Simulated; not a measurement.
**O3 (SMILES O=[O+][O-]) at 5 levels**

We compute a comparison of 5 runs (HSE06/STO-3G, UPBE0/STO-3G, r2SCAN/STO-3G, r2SCAN0/STO-3G, wB97M-V/STO-3G) of O3. 

The results are computed with an electronic-structure code.

38 further runs of the same task are left out: 19 that didn't finish, 19 set aside as unsound or not needed.

### Step 1. The molecule

O3 has 3 atoms, charge 0, and is taken as a singlet. SMILES: `O=[O+][O-]`. The O3–O2 distance was set to 2.476 Å, away from the relaxed value. At this shape a bond of the SMILES string is far longer than usual.

Bond lengths: O1–O2 1.238 Å.

### Step 2. The energy at HSE06/STO-3G (run 1)

run.yaml

```yaml
basis:
  gaussian: {orbitals: STO-3G}
crystal:
  periodic: [false, false, false]
  atoms:
    - symbol: O
      position_ang: [1.239604, -1.707012, 0.500201]
    - symbol: O
      position_ang: [0.162004, -1.488712, -0.068699]
    - symbol: O
      position_ang: [-0.619800, 0.853500, -0.250100]
magnetization: {spin_polarized: false}
hamiltonian: {xc: {name: HSE06}}
accuracy: high
```

Run with:

```bash
$ dft run run.yaml --threads 1 --pin off --max-ram 2610MiB --events-out events.jsonl --progress --plain --runs-dir runs
```

Log:

```text
Warning: RAYON_NUM_THREADS=1 ignored (pool sized by the plan → 1); use --threads N
Functional definition: HSE06
  name "HSE06"
  parameter a = 0.25
  parameter omega = 0.11/bohr
  exchange = pbe_x - a*pbe_x_sr(omega) + a*exact_x_sr(omega)
  correlation = pbe_c
238 factors; integrals over basis functions are off by at most 4.2e-8 eV
44 factors; integrals over basis functions are off by at most 4.2e-10 eV
mean field evaluation 1: about -5991.0411 eV, gradient 3.3e1 eV
mean field evaluation 2: about -5787.1229 eV, gradient 1.9e1 eV
mean field evaluation 4: about -5977.0182 eV, gradient 7.4e1 eV
mean field evaluation 8: about -6039.1171 eV, gradient 1.8e0 eV
mean field evaluation 16: about -6039.2946 eV, gradient 1.3e-7 eV
mean field evaluation 32: about -6039.2282 eV, gradient 1.6e0 eV
mean field -6039.29456835 eV, -221.9399818060 hartree, gradient 1.7e-8 eV, S^2 0.000000; 4 other end points of the search recorded, 0 dependent functions left out
reference -6039.29456914 eV, -221.9399818350 hartree; 12, 12 occupied and 3, 3 virtual orbitals, 238 factors
Total energy: -6039.29456914 eV, -221.9399818350 hartree
```

Run time: 1.4 s. Hardware: 1 thread of Arm Neoverse V1, shared host.

### Step 3. A single-point energy at UPBE0/STO-3G (run 2)

in.yaml

```yaml
crystal:
  periodic: [false, false, false]
  atoms:
    - {symbol: O, position_ang: [1.239604, -1.707012, 0.500201]}
    - {symbol: O, position_ang: [0.162004, -1.488712, -0.068699]}
    - {symbol: O, position_ang: [-0.619800, 0.853500, -0.250100]}
basis:
  gaussian: {orbitals: STO-3G}
magnetization: {spin_polarized: true, initial_magnetization: 0}
hamiltonian: {xc: pbe0}
accuracy: high
```

Run with:

```bash
$ dft run in.yaml --threads 1 --pin off --max-ram 2610MiB --events-out events.jsonl --progress --plain --runs-dir runs
```

Log, shortened:

```text
Warning: RAYON_NUM_THREADS=1 ignored (pool sized by the plan → 1); use --threads N
Functional definition: PBE0
  name "PBE0"
[...]
238 factors; integrals over basis functions are off by at most 4.2e-8 eV
[...]
mean field -6044.63237164 eV, -222.1361424588 hartree, gradient 3.7e-9 eV, S^2 1.979927; 6 other end points of the search recorded, 0 dependent functions left out
reference -6044.63237225 eV, -222.1361424813 hartree; 12, 12 occupied and 3, 3 virtual orbitals, 238 factors
Total energy: -6044.63237225 eV, -222.1361424813 hartree
```

Run time: 11 s. Hardware: 1 thread of Arm Neoverse V1, shared host; peak memory 0.11 GiB.

Runs 3 to 4 aren't shown in full; the table further down has their settings and results.

### Step 4. The energy at wB97M-V/STO-3G (run 5)

input.yaml

```yaml
crystal:
  periodic: [false, false, false]
  atoms:
    - symbol: O
      position_ang: [1.239604, -1.707012, 0.500201]
    - symbol: O
      position_ang: [0.162004, -1.488712, -0.068699]
    - symbol: O
      position_ang: [-0.619800, 0.853500, -0.250100]
basis:
  gaussian:
    orbitals: STO-3G
hamiltonian:
  xc: {name: wB97M-V}
accuracy: high
```

Run with:

```bash
$ dft run input.yaml --threads 1 --pin off --max-ram 2610MiB --events-out events.jsonl --progress --plain --runs-dir runs
```

Log, shortened:

```text
Warning: RAYON_NUM_THREADS=1 ignored (pool sized by the plan → 1); use --threads N
Functional definition: wB97M-V
  name "wB97M-V"
[...]
  gx(w, u) = 1 - cx + cx01*u + cx10*w
  gss(w, u) = css00 + css04*u^4 + css10*w + css20*w^2 + css43*w^4*u^3
  gos(w, u) = cos00 + cos10*w + (cos20 + cos21*u)*w^2 + (cos60 + cos61*u)*w^6
[...]
      + integral(e_c_pw_mod_opposite_spin*gos(b97_w_opposite, b97_u_opposite)) + vv10(b, c)
238 factors; integrals over basis functions are off by at most 4.2e-8 eV
119 factors; integrals over basis functions are off by at most 7.7e-10 eV
[...]
mean field -6045.62168807 eV, -222.1724991671 hartree, gradient 4.7e-8 eV, S^2 0.000000; 4 other end points of the search recorded, 0 dependent functions left out
reference -6045.62168895 eV, -222.1724991992 hartree; 12, 12 occupied and 3, 3 virtual orbitals, 238 factors
Total energy: -6045.62168895 eV, -222.1724991992 hartree
```

It took 22 s on 1 thread of Arm Neoverse V1, shared host; peak memory 0.2 GiB.

### Step 5. Overview of the runs

| run | level | energy (Eh) | wall time |
| --- | --- | --- | --- |
| 1 | HSE06/STO-3G | -221.939982 | 1.4 s |
| 2 | UPBE0/STO-3G | -222.136142 | 11 s |
| 3 | r2SCAN/STO-3G | -222.124936 | 8.4 s |
| 4 | r2SCAN0/STO-3G | -222.051454 | 2.7 s |
| 5 | wB97M-V/STO-3G | -222.172499 | 22 s |

### Step 6. Results

| quantity | value |
| --- | --- |
| run 5: total energy | -222.17250 Eh |

In words: Totals of different functionals can't be ranked against each other. In runs 1, 2, 3, 4, 5 the basis is minimal, so the values are rough. In runs 1, 3, 4, 5 a closed-shell determinant meets a far-stretched bond, which it describes badly. Spin contamination of the reference: run 2 ⟨S²⟩ = 1.98. Where it is this large, the reference is a mixture of spin states, and values that rest on it are in doubt. All runs together took 46 s, the longest 22 s.
